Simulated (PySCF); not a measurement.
# OSi (SMILES O=[Si]): RPA@PBE/STO-6G

What is the energy change on altering one bond length of OSi at RPA@PBE/STO-6G? The job is set up through a Python script.

Program for the calculation: PySCF 2.14.0.

### 1 The system as given

OSi has 2 atoms, charge 0, and is taken as a singlet. SMILES: `O=[Si]`. Geometry: relaxed at PBE0-D4/def2-TZVP.

Bond lengths: O1–Si2 1.509 Å.

### 2 A single-point energy at RPA@PBE/STO-6G

calc.py

```python
from pyscf import gto, dft
from pyscf.gw.rpa import RPA

mol = gto.Mole()
mol.atom = [
    ('O', (-0.640700, 0.231500, -0.324000)),
    ('Si', (0.640700, -0.231500, 0.324000)),
]
mol.spin = 0
mol.max_memory = 1860
mol.charge = 0
mol.basis = 'sto-6g'
mol.verbose = 3
mol.build()

mf = dft.RKS(mol, xc='pbe')
mf.conv_tol = 1e-10
mf.grids.level = 5
mf.kernel()
if not mf.converged:
    mf = mf.newton().run(mf.mo_coeff, mf.mo_occ)

rpa = RPA(mf, frozen=6)
rpa.kernel()
e_exx = mf.to_hf().energy_tot(mf.make_rdm1())
etot = e_exx + rpa.e_corr
print('E = %.10f Eh' % etot)
```

Command:

```
$ OMP_NUM_THREADS=1 python calc.py
```

Standard output:

```text
converged SCF energy = -363.072995220296

WARN: Even tempered Gaussians are generated as DF auxbasis for  O Si

E(RPA) = -362.586544495099  E_corr = -0.20873186992423  E_hf = -362.377812625174
E = -362.5876009007 Eh
```

Run time: 1.8 s. Hardware: 1 thread of Intel Xeon Platinum 8488C (Sapphire Rapids), shared host; peak memory 0.17 GiB.

### 3 The distorted shape

calc.py

```python
from pyscf import gto, dft
from pyscf.gw.rpa import RPA

molecule = gto.M(
    atom=[
    ('O', (-0.897003, 0.324108, -0.453612)),
    ('Si', (0.640700, -0.231500, 0.324000)),
],
    verbose=4,
    basis='sto-6g',
    max_memory=1860,
)

calc0 = dft.RKS(molecule, xc='pbe')
calc0.conv_tol = 1e-10
calc0.grids.level = 5
calc0.kernel()
if not calc0.converged:
    calc0 = calc0.newton().run(calc0.mo_coeff, calc0.mo_occ)

rpa = RPA(calc0, frozen=6)
rpa.kernel()
e_exx = calc0.to_hf().energy_tot(calc0.make_rdm1())
e_tot = e_exx + rpa.e_corr
print('E = %.10f Eh' % e_tot)
```

Command:

```
$ OMP_NUM_THREADS=1 python calc.py
```

Standard output:

```text
PySCF version 2.14.0

[INPUT] num. atoms = 2
[INPUT] num. electrons = 22
[INPUT] charge = 0
[INPUT] spin (= nelec alpha-beta = 2S) = 0
[INPUT] symmetry False subgroup None
[INPUT] Mole.unit = angstrom
[INPUT] Symbol           X                Y                Z      unit          X                Y                Z       unit  Magmom
[INPUT]  1 O     -0.897003000000   0.324108000000  -0.453612000000 AA   -1.695090002913   0.612475354781  -0.857202446816 Bohr   0.0
[INPUT]  2 Si     0.640700000000  -0.231500000000   0.324000000000 AA    1.210747528009  -0.437471597837   0.612271264359 Bohr   0.0

nuclear repulsion = 32.7356195190775
number of shells = 8
number of NR pGTOs = 84
number of NR cGTOs = 14
basis = sto-6g
ecp = {}

[... 60 lines left out ...]
converged SCF energy = -363.025141797032
[... 7 lines left out ...]
WARN: Even tempered Gaussians are generated as DF auxbasis for  Si O
[... 11 lines left out ...]
E = -362.5397568191 Eh
```

Run time: 2 s. Hardware: 1 thread of Intel Xeon Platinum 8488C (Sapphire Rapids), shared host; peak memory 0.17 GiB.

### 4 Summary of results

At RPA@PBE/STO-6G, 6 core orbitals frozen:

| quantity | value |
| --- | --- |
| first shape: total energy | -362.58760 Eh |
| first shape: dipole moment (PBE Kohn–Sham density) | 1.19 D |
| first shape: HOMO energy (PBE Kohn–Sham orbitals) | -3.00 eV |
| first shape: LUMO energy (PBE Kohn–Sham orbitals) | 2.51 eV |
| first shape: HOMO–LUMO gap (PBE Kohn–Sham orbitals) | 5.51 eV |
| first shape: RPA correlation energy (valence) | -208.7 mEh |
| distorted shape: total energy | -362.53976 Eh |
| distorted shape: dipole moment (PBE Kohn–Sham density) | 1.54 D |
| distorted shape: HOMO energy (PBE Kohn–Sham orbitals) | -2.35 eV |
| distorted shape: LUMO energy (PBE Kohn–Sham orbitals) | 1.50 eV |
| distorted shape: HOMO–LUMO gap (PBE Kohn–Sham orbitals) | 3.85 eV |
| distorted shape: RPA correlation energy (valence) | -275.1 mEh |
| energy change with the O1–Si2 bond stretched from 1.509 to 1.811 Å | 1.302 eV |

In words: With the O1–Si2 bond stretched from 1.509 to 1.811 Å the energy rises by 1.30 eV (126 kJ/mol). The first shape isn't relaxed at this level, so the change isn't measured from a minimum.
